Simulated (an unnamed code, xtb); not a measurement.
**Two structures of AlBH5Si**

Structure a: a doublet given by its coordinates. Structure b: `B[SiH][AlH2]`, a doublet. Both are isolated molecules in the gas phase, relaxed with PBE0-D3(BJ)/def2-SVP; the shapes shown needn't be the lowest conformers.

a (Å):

```xyz
8

Al   -1.0098    0.7512    2.5181
B     0.5993   -0.0301    1.3389
Si   -0.7565   -0.4488    0.0327
H    -2.5711    1.0654    2.7087
H     1.0192   -0.9419    2.0226
H     1.2851    0.9519    1.1373
H    -1.6783   -1.6230    0.1433
H    -1.3662    0.5677   -0.8814
```

Close contacts (Å): Al1–B2 2.14, Al1–Si3 2.77, B2–Si3 1.93, Al1–H4 1.60, B2–H5 1.21, B2–H6 1.21, Si3–H7 1.50, Si3–H8 1.50.

b (Å):

```xyz
8

Al   -0.0808   -0.7097   -0.6498
B    -0.8040    0.2298    3.0695
Si   -0.8188    0.7160    1.1666
H    -1.1897    0.9987    3.9179
H    -0.4007   -0.8610    3.3984
H    -1.3278    2.0805    0.8069
H     0.4623   -2.1624   -0.2996
H    -0.1401   -0.2001   -2.1550
```

Energies in hartree; the thermal terms are from PBE0-D3(BJ)/def2-SVP harmonic frequencies (ideal gas, rigid rotor, one conformer each, 298.15 K, 1 atm) and include the zero-point energy:

|  | a | b |
| --- | --- | --- |
| E, CCSD(T)/def2-SVP | −558.475869 | −558.477431 |
| zero-point energy | 0.041461 | 0.041526 |
| H(298 K) − E | 0.048902 | 0.049025 |
| G(298 K) − E | 0.011896 | 0.011488 |

Q: Work out ΔE, ΔE₀, ΔH and ΔG for a → b in kcal/mol (1 Eh = 627.51 kcal/mol) and the equilibrium ratio [b]/[a].

A: 1. ΔE = −558.477431 − (−558.475869) = −0.001562 Eh = −0.98 kcal/mol.
2. ΔE₀ = ΔE + ΔZPE = −0.001562 + (+0.000065) Eh = −0.94 kcal/mol.
3. ΔH = ΔE + (+0.000123) Eh = −0.90 kcal/mol.
4. ΔG = ΔE + (−0.000408) Eh = −1.24 kcal/mol, so ΔS = (ΔH − ΔG)/T = +4.7 J/(mol K).
5. kT = 0.9442 mEh, so K = [b]/[a] = exp(−ΔG/kT) = exp(+2.09) ≈ 8.1.

Structure b is favoured at this temperature. An error of 1 kcal/mol in ΔG would change K by a factor of 5.4. Mirror images and further conformers aren't counted.

Other levels gave ΔE = +4.1 (PBE0-D3(BJ)/def2-SVP); −14.8 (HF/def2-SVP); −2.1 (MP2/def2-SVP) kcal/mol. Open shells are spin-unrestricted, with notable spin contamination. The correlated steps freeze 11 core orbitals. Programs: unnamed code.

Hardware: 14 runs behind this (inputs of 8 atoms), on one thread of Intel Xeon 6975P-C (Granite Rapids). The unnamed code was a development build.
